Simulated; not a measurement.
Reaction: C2H3N (SMILES [C-]#[N+]C) → CH3 (SMILES [CH3], doublet) + CN (SMILES [C-]#[N+], doublet) (the C-N bond breaks)
Each species at its own B3LYP-D3(BJ)/def2-TZVP minimum.

Quantity: bond dissociation energy (electronic), in kcal/mol. UHF or UKS for unpaired electrons; spin-orbit terms are left out. CBS(X,Y): correlation extrapolated as X^-3, Hartree-Fock from the larger set (Q,5: extrapolated as (X+1)exp(-9√X)). A bracket is a step between two methods taken in the basis named. The functionals are non-relativistic, so their differences from this value hold any scalar relativity. Double hybrids freeze cores in their MP2 part. 'core' is core correlation in cc-pwCVTZ, 'X2C' scalar relativity in cc-pVTZ-DK, both at CCSD(T). The UHF reference of CN ([C-]#[N+], doublet) is spin-contaminated (<S^2> up to 0.37 over the pure value in the sets run).

CCSD(T)/CBS(cc-pVQZ,cc-pV5Z) + [CCSDT(Q) - CCSD(T)]/cc-pVTZ + core + X2C gives 102.4 kcal/mol.

Problem. How far off this value is PBE/def2-TZVPD, in which direction, and how far from it, with sign, are these levels: r2SCAN/def2-TZVPD, B3LYP/def2-TZVPD, PBE0/def2-TZVPD, wB97M-V/def2-TZVPD, B2PLYP/def2-TZVPD, CCSD(T)/CBS(cc-pVQZ,cc-pV5Z) + core + X2C?

Solution. PBE gives 103.4 kcal/mol, 1.0 kcal/mol above it. Differences of the others: r2SCAN/def2-TZVPD -3.2; B3LYP/def2-TZVPD 1.1; PBE0/def2-TZVPD 4.4; wB97M-V/def2-TZVPD 9.7; B2PLYP/def2-TZVPD 0.9; CCSD(T)/CBS(cc-pVQZ,cc-pV5Z) + core + X2C 2.1 kcal/mol. PBE, B3LYP and B2PLYP lie too close together to be ranked against this value, since the reference of CN is spin-contaminated.
